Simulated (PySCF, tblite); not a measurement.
# CH3N: deprotonation, part 3 of 3

tblite 0.8.0 and PySCF 2.14.0. Atoms count from 0. Earlier steps stand in the parts before.

## 23. Deprotonation: CCSD(T)/jun-cc-pV(T+d)Z

This step combines the energies above: geometries from PBE0-D3(BJ)/ma-def2-SVP, zero-point and thermal terms from PBE0-D3(BJ)/ma-def2-SVP.

Job settings and geometry (Å):

```
{"job": {"kind": "ac", "geom": {"xc": "PBE0", "basis": "ma-def2-SVP", "d3": "d3bj", "grid": 1}, "hess": 1, "level": {"xc": "CCSD(T)", "basis": "jun-cc-pV(T+d)Z"}}, "charge": 0, "multiplicity": 1}
C     -0.385218    -0.027134    -0.011311
N      0.776471    -0.527125    -0.043774
H     -1.258035    -0.696568    -0.067911
H     -0.606978     1.053250     0.071426
H      1.493417     0.202645     0.016929
```

Output (the driver's rows laid out field by field):

```text
deprotonation site by site, CCSD(T)/jun-cc-pV(T+d)Z // PBE0-D3(BJ)/ma-def2-SVP

row 1
  formula                 CH2N
  charge                  -1
  multiplicity            1
  smiles                  C=[N-]
  kept                    yes
  pieces                  1
  point_group             C2v
  atom                    1
  element                 N
  electronic              1673.7
  enthalpy                1635.31
  free_energy             1605.46
  share_gas               1.0

row 2
  formula                 CH2N
  charge                  -1
  multiplicity            1
  smiles                  [CH-]=N
  kept                    yes
  pieces                  1
  point_group             Cs
  atom                    0
  element                 C
  electronic              1727.92
  enthalpy                1691.98
  free_energy             1660.32
  share_gas               2.449e-10
```

Wall time 91 s (1 thread of Arm Neoverse V1, shared host); peak memory 1.1 GiB.

Energy needed to remove a proton (kJ/mol, gas phase, 298 K for the thermal columns):

```tsv
site	product	electronic	enthalpy	free energy
N1	C=[N-]	1673.7	1635.3	1605.5
C0	[CH-]=N	1727.9	1692.0	1660.3
```

## 24. Single point (CH₃N): wavefunction

Geometry: PBE0-D3(BJ)/ma-def2-SVP.

Job settings and geometry (Å):

```
{"job": {"kind": "sp", "xc": "MP2", "basis": "jun-cc-pV(T+d)Z", "grid": 2}, "charge": 0, "multiplicity": 1}
C     -0.385218    -0.027134    -0.011311
N      0.776471    -0.527125    -0.043774
H     -1.258035    -0.696568    -0.067911
H     -0.606978     1.053250     0.071426
H      1.493417     0.202645     0.016929
```

Method: wavefunction single point, frozen core, gas phase.

Output:

```text
final grid: 38320 points
cycle   1  E = -94.0312670201  dE =  9.881e-02  |g| = 3.519e-01  |ddm| = 1.355e+00
cycle   2  E = -94.0593409010  dE = -2.807e-02  |g| = 2.062e-01  |ddm| = 2.869e-01
cycle   3  E = -94.0678515727  dE = -8.511e-03  |g| = 4.398e-02  |ddm| = 1.176e-01
cycle   4  E = -94.0685995491  dE = -7.480e-04  |g| = 1.441e-02  |ddm| = 4.017e-02
cycle   5  E = -94.0686921785  dE = -9.263e-05  |g| = 5.125e-03  |ddm| = 1.465e-02
cycle   6  E = -94.0687121926  dE = -2.001e-05  |g| = 2.336e-03  |ddm| = 6.824e-03
cycle   7  E = -94.0687161309  dE = -3.938e-06  |g| = 5.366e-04  |ddm| = 3.861e-03
cycle   8  E = -94.0687163264  dE = -1.955e-07  |g| = 8.099e-05  |ddm| = 9.528e-04
cycle   9  E = -94.0687163322  dE = -5.721e-09  |g| = 1.612e-05  |ddm| = 1.833e-04
converged SCF energy = -94.0687163322
E(HF, exact integrals) = -94.0687462839
E(MP2) = -94.4421501335
```

Run time: 2.1 s. Hardware: 1 thread of Arm Neoverse V1, shared host; peak memory 0.69 GiB.

## 25. Single point (CH₂N−, C=[N-], multiplicity 1): wavefunction

Geometry: PBE0-D3(BJ)/ma-def2-SVP.

Job settings and geometry (Å):

```
{"job": {"kind": "sp", "xc": "MP2", "basis": "jun-cc-pV(T+d)Z", "grid": 2}, "charge": -1, "multiplicity": 1}
C     -0.335865    -0.057671    -0.026173
N      0.824781    -0.503297    -0.057501
H     -1.304705    -0.685397     0.037518
H     -0.637240     1.058423    -0.052076
```

Level: wavefunction single point, frozen core, gas phase.

Output:

```text
final grid: 32944 points
cycle   1  E = -93.3282214785  dE =  6.273e-03  |g| = 5.527e-01  |ddm| = 1.377e+00
cycle   2  E = -93.3603094510  dE = -3.209e-02  |g| = 5.210e-01  |ddm| = 9.405e-01
cycle   3  E = -93.4199124331  dE = -5.960e-02  |g| = 4.708e-02  |ddm| = 4.170e-01
cycle   4  E = -93.4216739116  dE = -1.761e-03  |g| = 1.861e-02  |ddm| = 7.838e-02
cycle   5  E = -93.4220426380  dE = -3.687e-04  |g| = 8.108e-03  |ddm| = 3.496e-02
cycle   6  E = -93.4221210340  dE = -7.840e-05  |g| = 3.365e-03  |ddm| = 2.418e-02
cycle   7  E = -93.4221306095  dE = -9.575e-06  |g| = 6.489e-04  |ddm| = 9.903e-03
cycle   8  E = -93.4221310778  dE = -4.683e-07  |g| = 1.911e-04  |ddm| = 3.232e-03
cycle   9  E = -93.4221311083  dE = -3.046e-08  |g| = 4.351e-05  |ddm| = 7.996e-04
cycle  10  E = -93.4221311099  dE = -1.578e-09  |g| = 7.473e-06  |ddm| = 1.981e-04
converged SCF energy = -93.4221311099
E(HF, exact integrals) = -93.4221654373
E(MP2) = -93.8079291493
```

It took 1.6 s on 1 thread of Arm Neoverse V1, shared host; peak memory 0.61 GiB.

## 26. Single point (CH2N−, [CH-]=N, multiplicity 1): wavefunction

Geometry: PBE0-D3(BJ)/ma-def2-SVP.

Job settings and geometry (Å):

```
{"job": {"kind": "sp", "xc": "MP2", "basis": "jun-cc-pV(T+d)Z", "grid": 2}, "charge": -1, "multiplicity": 1}
C     -0.437223    -0.004286    -0.262039
N      0.805224    -0.384977    -0.379170
H     -0.533165     0.905945     0.448339
H      1.464666     0.193899     0.180553
```

With the program's defaults for keys left out, this is: wavefunction single point, frozen core, gas phase.

Output:

```text
final grid: 32944 points
cycle   1  E = -93.3649517370  dE = -5.905e-02  |g| = 3.264e-01  |ddm| = 1.629e+00
cycle   2  E = -93.3929216243  dE = -2.797e-02  |g| = 1.915e-01  |ddm| = 7.144e-01
cycle   3  E = -93.4008995202  dE = -7.978e-03  |g| = 4.142e-02  |ddm| = 1.937e-01
cycle   4  E = -93.4016291811  dE = -7.297e-04  |g| = 1.367e-02  |ddm| = 7.524e-02
cycle   5  E = -93.4017311309  dE = -1.019e-04  |g| = 4.936e-03  |ddm| = 2.920e-02
cycle   6  E = -93.4017535363  dE = -2.241e-05  |g| = 1.635e-03  |ddm| = 1.684e-02
cycle   7  E = -93.4017583650  dE = -4.829e-06  |g| = 5.490e-04  |ddm| = 1.116e-02
cycle   8  E = -93.4017589786  dE = -6.136e-07  |g| = 1.554e-04  |ddm| = 5.896e-03
cycle   9  E = -93.4017590286  dE = -5.005e-08  |g| = 4.028e-05  |ddm| = 2.822e-03
cycle  10  E = -93.4017590318  dE = -3.128e-09  |g| = 1.392e-05  |ddm| = 1.018e-03
converged SCF energy = -93.4017590318
E(HF, exact integrals) = -93.4017927126
E(MP2) = -93.7852368459
```

It took 1.5 s on 1 thread of Arm Neoverse V1, shared host; peak memory 0.61 GiB.

## 27. Deprotonation: MP2/jun-cc-pV(T+d)Z

This step combines the energies above: geometries from PBE0-D3(BJ)/ma-def2-SVP, zero-point and thermal terms from PBE0-D3(BJ)/ma-def2-SVP.

Job settings and geometry (Å):

```
{"job": {"kind": "ac", "geom": {"xc": "PBE0", "basis": "ma-def2-SVP", "d3": "d3bj", "grid": 1}, "hess": 1, "level": {"xc": "MP2", "basis": "jun-cc-pV(T+d)Z"}}, "charge": 0, "multiplicity": 1}
C     -0.385218    -0.027134    -0.011311
N      0.776471    -0.527125    -0.043774
H     -1.258035    -0.696568    -0.067911
H     -0.606978     1.053250     0.071426
H      1.493417     0.202645     0.016929
```

Output (the driver's rows laid out field by field):

```text
deprotonation site by site, MP2/jun-cc-pV(T+d)Z // PBE0-D3(BJ)/ma-def2-SVP

row 1
  formula                 CH2N
  charge                  -1
  multiplicity            1
  smiles                  C=[N-]
  kept                    yes
  pieces                  1
  point_group             C2v
  atom                    1
  element                 N
  electronic              1665.15
  enthalpy                1626.76
  free_energy             1596.91
  share_gas               1.0

row 2
  formula                 CH2N
  charge                  -1
  multiplicity            1
  smiles                  [CH-]=N
  kept                    yes
  pieces                  1
  point_group             Cs
  atom                    0
  element                 C
  electronic              1724.73
  enthalpy                1688.78
  free_energy             1657.12
  share_gas               2.829e-11
```

It took 5.3 s on 1 thread of Arm Neoverse V1, shared host; peak memory 0.61 GiB.

Energy needed to remove a proton (kJ/mol, gas phase, 298 K for the thermal columns):

```tsv
site	product	electronic	enthalpy	free energy
N1	C=[N-]	1665.2	1626.8	1596.9
C0	[CH-]=N	1724.7	1688.8	1657.1
```

## 28. Single point (CH3N): HF/jun-cc-pV(T+d)Z

Geometry: PBE0-D3(BJ)/ma-def2-SVP.

Job settings and geometry (Å):

```
{"job": {"kind": "sp", "xc": "HF", "basis": "jun-cc-pV(T+d)Z", "grid": 2}, "charge": 0, "multiplicity": 1}
C     -0.385218    -0.027134    -0.011311
N      0.776471    -0.527125    -0.043774
H     -1.258035    -0.696568    -0.067911
H     -0.606978     1.053250     0.071426
H      1.493417     0.202645     0.016929
```

Output:

```text
final grid: 38320 points
cycle   1  E = -94.0312670201  dE =  9.881e-02  |g| = 3.519e-01  |ddm| = 1.355e+00
cycle   2  E = -94.0593409010  dE = -2.807e-02  |g| = 2.062e-01  |ddm| = 2.869e-01
cycle   3  E = -94.0678515727  dE = -8.511e-03  |g| = 4.398e-02  |ddm| = 1.176e-01
cycle   4  E = -94.0685995491  dE = -7.480e-04  |g| = 1.441e-02  |ddm| = 4.017e-02
cycle   5  E = -94.0686921785  dE = -9.263e-05  |g| = 5.125e-03  |ddm| = 1.465e-02
cycle   6  E = -94.0687121926  dE = -2.001e-05  |g| = 2.336e-03  |ddm| = 6.824e-03
cycle   7  E = -94.0687161309  dE = -3.938e-06  |g| = 5.366e-04  |ddm| = 3.861e-03
cycle   8  E = -94.0687163264  dE = -1.955e-07  |g| = 8.099e-05  |ddm| = 9.528e-04
cycle   9  E = -94.0687163322  dE = -5.721e-09  |g| = 1.612e-05  |ddm| = 1.833e-04
converged SCF energy = -94.0687163322
```

It took 0.3 s on 1 thread of Arm Neoverse V1, shared host.

## 29. Single point (CH₂N−, C=[N-], multiplicity 1): HF/jun-cc-pV(T+d)Z

Geometry: PBE0-D3(BJ)/ma-def2-SVP.

Job settings and geometry (Å):

```
{"job": {"kind": "sp", "xc": "HF", "basis": "jun-cc-pV(T+d)Z", "grid": 2}, "charge": -1, "multiplicity": 1}
C     -0.335865    -0.057671    -0.026173
N      0.824781    -0.503297    -0.057501
H     -1.304705    -0.685397     0.037518
H     -0.637240     1.058423    -0.052076
```

Output:

```text
final grid: 32944 points
cycle   1  E = -93.3282214785  dE =  6.273e-03  |g| = 5.527e-01  |ddm| = 1.377e+00
cycle   2  E = -93.3603094510  dE = -3.209e-02  |g| = 5.210e-01  |ddm| = 9.405e-01
cycle   3  E = -93.4199124331  dE = -5.960e-02  |g| = 4.708e-02  |ddm| = 4.170e-01
cycle   4  E = -93.4216739116  dE = -1.761e-03  |g| = 1.861e-02  |ddm| = 7.838e-02
cycle   5  E = -93.4220426380  dE = -3.687e-04  |g| = 8.108e-03  |ddm| = 3.496e-02
cycle   6  E = -93.4221210340  dE = -7.840e-05  |g| = 3.365e-03  |ddm| = 2.418e-02
cycle   7  E = -93.4221306095  dE = -9.575e-06  |g| = 6.489e-04  |ddm| = 9.903e-03
cycle   8  E = -93.4221310778  dE = -4.683e-07  |g| = 1.911e-04  |ddm| = 3.232e-03
cycle   9  E = -93.4221311083  dE = -3.046e-08  |g| = 4.351e-05  |ddm| = 7.996e-04
cycle  10  E = -93.4221311099  dE = -1.578e-09  |g| = 7.473e-06  |ddm| = 1.981e-04
converged SCF energy = -93.4221311099
```

It took 0.25 s on 1 thread of Arm Neoverse V1, shared host.

## 30. Single point (CH₂N−, [CH-]=N, multiplicity 1): HF/jun-cc-pV(T+d)Z

Geometry: PBE0-D3(BJ)/ma-def2-SVP.

Job settings and geometry (Å):

```
{"job": {"kind": "sp", "xc": "HF", "basis": "jun-cc-pV(T+d)Z", "grid": 2}, "charge": -1, "multiplicity": 1}
C     -0.437223    -0.004286    -0.262039
N      0.805224    -0.384977    -0.379170
H     -0.533165     0.905945     0.448339
H      1.464666     0.193899     0.180553
```

Output:

```text
final grid: 32944 points
cycle   1  E = -93.3649517370  dE = -5.905e-02  |g| = 3.264e-01  |ddm| = 1.629e+00
cycle   2  E = -93.3929216243  dE = -2.797e-02  |g| = 1.915e-01  |ddm| = 7.144e-01
cycle   3  E = -93.4008995202  dE = -7.978e-03  |g| = 4.142e-02  |ddm| = 1.937e-01
cycle   4  E = -93.4016291811  dE = -7.297e-04  |g| = 1.367e-02  |ddm| = 7.524e-02
cycle   5  E = -93.4017311309  dE = -1.019e-04  |g| = 4.936e-03  |ddm| = 2.920e-02
cycle   6  E = -93.4017535363  dE = -2.241e-05  |g| = 1.635e-03  |ddm| = 1.684e-02
cycle   7  E = -93.4017583650  dE = -4.829e-06  |g| = 5.490e-04  |ddm| = 1.116e-02
cycle   8  E = -93.4017589786  dE = -6.136e-07  |g| = 1.554e-04  |ddm| = 5.896e-03
cycle   9  E = -93.4017590286  dE = -5.005e-08  |g| = 4.028e-05  |ddm| = 2.822e-03
cycle  10  E = -93.4017590318  dE = -3.128e-09  |g| = 1.392e-05  |ddm| = 1.018e-03
converged SCF energy = -93.4017590318
```

Wall time 0.25 s (1 thread of Arm Neoverse V1, shared host).

## 31. Deprotonation: HF/jun-cc-pV(T+d)Z

This step combines the energies above: geometries from PBE0-D3(BJ)/ma-def2-SVP, zero-point and thermal terms from PBE0-D3(BJ)/ma-def2-SVP.

Job settings and geometry (Å):

```
{"job": {"kind": "ac", "geom": {"xc": "PBE0", "basis": "ma-def2-SVP", "d3": "d3bj", "grid": 1}, "hess": 1, "level": {"xc": "HF", "basis": "jun-cc-pV(T+d)Z"}}, "charge": 0, "multiplicity": 1}
C     -0.385218    -0.027134    -0.011311
N      0.776471    -0.527125    -0.043774
H     -1.258035    -0.696568    -0.067911
H     -0.606978     1.053250     0.071426
H      1.493417     0.202645     0.016929
```

Output (the driver's rows laid out field by field):

```text
deprotonation site by site, HF/jun-cc-pV(T+d)Z // PBE0-D3(BJ)/ma-def2-SVP

row 1
  formula                 CH2N
  charge                  -1
  multiplicity            1
  smiles                  C=[N-]
  kept                    yes
  pieces                  1
  point_group             C2v
  atom                    1
  element                 N
  electronic              1697.61
  enthalpy                1659.22
  free_energy             1629.37
  share_gas               1.0

row 2
  formula                 CH2N
  charge                  -1
  multiplicity            1
  smiles                  [CH-]=N
  kept                    yes
  pieces                  1
  point_group             Cs
  atom                    0
  element                 C
  electronic              1751.1
  enthalpy                1715.15
  free_energy             1683.49
  share_gas               3.301e-10
```

It took 0.9 s on 1 thread of Arm Neoverse V1, shared host.

Energy needed to remove a proton (kJ/mol, gas phase, 298 K for the thermal columns):

```tsv
site	product	electronic	enthalpy	free energy
N1	C=[N-]	1697.6	1659.2	1629.4
C0	[CH-]=N	1751.1	1715.2	1683.5
```

## 32. Summary of results

The summary covers parts 1 to 3.

```
                                           quantity                     value
          strongest single infrared mode (GFN2-xTB)     2868 cm⁻¹, 128 km/mol
                       zero-point energy (GFN2-xTB)             24.1 kcal/mol
                                        point group                        Cs
               rotational constants (main isotopes)  195.84, 34.91, 29.63 GHz
ΔH of deprotonation, N1 (wB97X-D3(BJ)/ma-def2-TZVP)             1637.0 kJ/mol
ΔH of deprotonation, C0 (wB97X-D3(BJ)/ma-def2-TZVP)             1698.4 kJ/mol
  ΔH of deprotonation, N1 (CCSD(T)/jun-cc-pV(T+d)Z)             1635.3 kJ/mol
  ΔH of deprotonation, C0 (CCSD(T)/jun-cc-pV(T+d)Z)             1692.0 kJ/mol
      ΔH of deprotonation, N1 (MP2/jun-cc-pV(T+d)Z)             1626.8 kJ/mol
      ΔH of deprotonation, C0 (MP2/jun-cc-pV(T+d)Z)             1688.8 kJ/mol
       ΔH of deprotonation, N1 (HF/jun-cc-pV(T+d)Z)             1659.2 kJ/mol
       ΔH of deprotonation, C0 (HF/jun-cc-pV(T+d)Z)             1715.2 kJ/mol
```

What this shows: No mode is imaginary among the 9: a minimum at this level. The strongest single mode, at 2868 cm⁻¹, moves mainly H3. Unscaled tight-binding wavenumbers are off by several per cent, some by more. Its intensities can rank the bands wrongly. The optimisation took 2 steps and gained 0.033 eV; among the close pairs (by a distance rule), C0–H2 changed most, from 1.084 to 1.101 Å (PBE0/ma-def2-SVP). At wB97X-D3(BJ)/ma-def2-TZVP the ΔH of deprotonation runs from 1637.0 kJ/mol (N1) to 1698.4 kJ/mol (C0). At CCSD(T)/jun-cc-pV(T+d)Z the ΔH of deprotonation runs from 1635.3 kJ/mol (N1) to 1692.0 kJ/mol (C0). At MP2/jun-cc-pV(T+d)Z the ΔH of deprotonation runs from 1626.8 kJ/mol (N1) to 1688.8 kJ/mol (C0). At HF/jun-cc-pV(T+d)Z the ΔH of deprotonation runs from 1659.2 kJ/mol (N1) to 1715.2 kJ/mol (C0).
